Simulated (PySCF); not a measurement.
## 1,1,1-trichloroethane: removing and adding an electron

System: `CC(Cl)(Cl)Cl` (C2H3Cl3). Coordinates in Å; atoms count from 1 in this order:
```
C     0.8179   -0.2285    0.0206
C    -0.6335    0.1827   -0.0271
Cl   -1.4757   -0.6824   -1.3416
Cl   -0.7678    1.9386   -0.3191
Cl   -1.4353   -0.2035    1.5200
H     0.8881   -1.3097    0.2036
H     1.3272    0.3124    0.8300
H     1.2990    0.0113   -0.9376
```

Computed at ωB97X-D3(BJ)/ma-def2-TZVP // PBE0-D3(BJ)/ma-def2-SVP with PySCF (density fitting, grid level 2). ωB97X-D3(BJ) is ωB97X-V with D3(BJ) in place of VV10. Zero-point and thermal terms (298.15 K, 1 bar) come from unscaled PBE0-D3(BJ)/ma-def2-SVP harmonic frequencies, with soft modes damped to free rotors in the entropy.

Frontier levels of the parent: HOMO -11.25 eV, LUMO 1.04 eV.

Oxidation to the radical cation:
* Vertical ionisation energy (electronic): 11.35 eV
* Adiabatic ionisation energy (with zero-point energy): 10.89 eV
* Adiabatic, electronic part: 10.92 eV
* Vertical gap at the product's structure: 10.13 eV
* Inner reorganisation energy (four-point): 1222 meV
* Relaxation of product / of parent: 433 / 789 meV
* ⟨S²⟩ of the product: 0.757
* Largest spin populations: Cl5 0.51, Cl4 0.51
* Largest changes of atomic charge: Cl5 0.35, Cl4 0.35, Cl3 0.18
* Distances that move most (Å): C2–Cl3 1.785 → 1.710; C2–Cl5 1.785 → 1.840; C2–Cl4 1.785 → 1.840; C1–C2 1.509 → 1.492
* Potential in acetonitrile: 8.58 V absolute, 4.04 V against Fc+/Fc computed at 4.54 V (solvation -11 → -229 kJ/mol)

Vertical electron affinity to the radical anion: -0.95 eV. The product does not keep its bonds on relaxation, so no adiabatic value is given. The value is negative, so the extra electron is not bound, and the number hangs on the basis.

Solvents are IEF-PCM continua (electrostatics only, gas-phase structures); absolute potentials refer to an electron at rest in vacuum. Fc+/Fc in acetonitrile, 4.54 V, is ωB97X-D3(BJ)/ma-def2-TZVP on PBE0-D3(BJ)/def2-SVP structures with GFN2-xTB thermal terms. Benchmark calculations put it near 5.0 V in acetonitrile and DMSO, so it is about 0.5 V low, and the value against it can read up to that much too high.

Measured values (NIST Chemistry WebBook, evaluated or the median of agreeing entries): vertical ionisation energy 11.25 eV (computed 11.35, difference 0.10); adiabatic ionisation energy 11.00 eV (computed 10.89, difference -0.11).

Known limits: spin-orbit coupling is left out of the energies, which matters for open shells on the heavier atoms; Cl3 and Cl5 are equivalent in the parent, but the relaxed radical cation is symmetry-broken (C3v to Cs), as a Jahn-Teller-type distortion or an artefact of the method; its spin populations, distances and adiabatic value belong to that structure.

Structures, frequencies and single points took 18 min of wall time on 1 thread of Arm Neoverse V2 (shared host), launched as `OMP_NUM_THREADS=1 python redox_run.py task.json out`.
